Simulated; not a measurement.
System: bcc Nb. Method: HSE06 (PAW).

An unreconstructed slab of the (110) face, with its geometry taken from r²SCAN and not relaxed again under HSE06 (forces of up to 0.25 eV/Å remain), has 6 atoms, two equal faces of 7.721 Å² each and an energy of -27323.1882 eV. A bulk cell of 2 atoms with the same orientation and in-plane k mesh has -9108.4392 eV. Energies are extrapolated to zero smearing.

Run with plane-wave cutoff 500 eV, 10×10×1 k mesh (along the axes of the cell as run), Fermi–Dirac smearing 0.1 eV, scalar-relativistic PAW data made under PBE.

Worked out: γ = (E_slab − N E_bulk per atom)/2A = [-27323.1882 − 6 × (-9108.4392/2)]/(2 × 7.721) = 0.1379 eV/Å². With 16.022 J/m² per eV/Å² this is 2.21 J/m², or 1.06 eV per surface cell and face.

Note: exact exchange on metals is sensitive to the k mesh and can open a false gap; the run warned that its exchange threshold was loose for the stress.
